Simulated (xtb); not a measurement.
Intended: C$_{2}$H$_{3}$O$_{2}$, charge -1, singlet, at the geometry of the source list, atoms displaced at random by about 0.06 Å a coordinate, GFN2-xTB run with xtb.

Input for xtb:
```
$ xtb mol.xyz --gfn 2 --chrg -1 --uhf 0 --ohess --iterations 3 --json

# file mol.xyz
7

C     -1.09109614     0.08104440     0.01741508
O     -0.77562571    -1.19301884    -0.02172024
O     -0.09404908     0.79939444    -0.04012848
H     -1.97574027     0.43141439    -0.01981533
C      1.19992230     0.34883886     0.00675324
H      1.44436502    -0.12318297     1.01116897
H      1.39542584    -0.17630621    -0.79209953
```

The log (banner, timings and long lists left out):

```
          :  Broyden damping             0.4000000          :
          :  net charge                         -1          :
          :  unpaired electrons                  0          :
          ...................................................

 iter      E             dE          RMSdq      gap      omega  full diag
   1    -14.0061145 -0.140061E+02  0.707E+00    3.35       0.0  T
   2    -14.1094562 -0.103342E+00  0.361E+00    0.12       1.0  T
   3    -14.1267244 -0.172682E-01  0.268E+00    1.24       1.0  T

   *** convergence criteria cannot be satisfied within 3 iterations ***

         #    Occupation            Energy/Eh            Energy/eV
      -------------------------------------------------------------
         1        2.0000           -0.5112771             -13.9126
       ...           ...                  ...                  ...
         6        2.0000           -0.3425848              -9.3222
         7        2.0000           -0.2840707              -7.7300
         8        2.0000           -0.2307361              -6.2786
         9        2.0000           -0.2296154              -6.2482
        10        2.0000           -0.1846803              -5.0254
ERROR STOP

Error termination. Backtrace:
        11        2.0000           -0.1666445              -4.5346
        12        2.0000           -0.0444323              -1.2091 (HOMO)
        13                          0.0012937               0.0352 (LUMO)
        14                          0.3670481               9.9879
        15                          0.3878478              10.5539
        16                          0.4851861              13.2026
        17                          0.7078238              19.2609
       ...                                ...                  ...
        19                          0.8295771              22.5739
      -------------------------------------------------------------
                  HL-Gap            0.0457260 Eh            1.2443 eV
             Fermi-level           -0.0215693 Eh           -0.5869 eV

########################################################################
[ERROR] Program stopped due to fatal error
-3- Single point calculation terminated
-2- xtb_calculator_singlepoint: Electronic structure method terminated
-1- scf: Self consistent charge iterator did not converge
########################################################################

abnormal termination of xtb
```

**Question.** Find the mistake and give the fix.

**Answer.** --iterations 3 is too few SCF cycles. The run doesn't converge: `-1- scf: Self consistent charge iterator did not converge`. Mend: leave the default.
```diff
-$ xtb mol.xyz --gfn 2 --chrg -1 --uhf 0 --ohess --iterations 3 --json
+$ xtb mol.xyz --gfn 2 --chrg -1 --uhf 0 --ohess --json
```
The mended run converges, and `--ohess` relaxes the geometry: the total energy of the optimised anion, [CH$_{2}$OCHO]$^{-}$, is -14.06996 Eh. The E column of the log above is the electronic energy alone, at the starting geometry.
